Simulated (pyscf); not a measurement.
Cl–Ge(Cl)=Se (SMILES [Cl][Ge]([Cl])=[Se]) + H₂ (SMILES [H][H]) → H₂Se (SMILES [SeH2]) + Cl–Ge:–Cl (SMILES [Cl][Ge][Cl]) [singlet], a concerted two-bond exchange (singlet surface; Ge–Se, H–H broken, H–Se, H–Se formed). Optimised with ωB97X-D3(BJ)/def2-SVP in PySCF. Energies in kcal/mol from the separated reactants.

Small-basis levels: PySCF, no dispersion term, spherical d functions. 

**Question.** Quick BP86/6-31G*+LANL2DZ single points give ΔE‡ = 34.2 kcal/mol and ΔE = -1.8 kcal/mol. What does ωB97M-D3(BJ)/def2-TZVP give, and how far is the quick result from it?

**Answer.** ωB97M-D3(BJ)/def2-TZVP gives ΔE‡ = 38.0 kcal/mol and ΔE = -5.9 kcal/mol. BP86/6-31G*+LANL2DZ lies 3.7 kcal/mol under it in the barrier and 4.1 kcal/mol over it in the reaction energy, so on this step it does not hold to within 3.0 kcal/mol. ωB97M-D3(BJ)/def2-TZVP has limits of its own. On the product side the descent ends in a bound adduct, 12.1 kcal/mol under the separated species and 51.7 kcal/mol under the saddle at ωB97X-D3(BJ)/def2-TZVP. At ωB97X-D3(BJ)/def2-TZVP the barrier from the zero used here is 41.6 kcal/mol. This is the saddle that the search found; another between the same sides may lie lower. In the def2 sets elements up to Kr have no core potential.
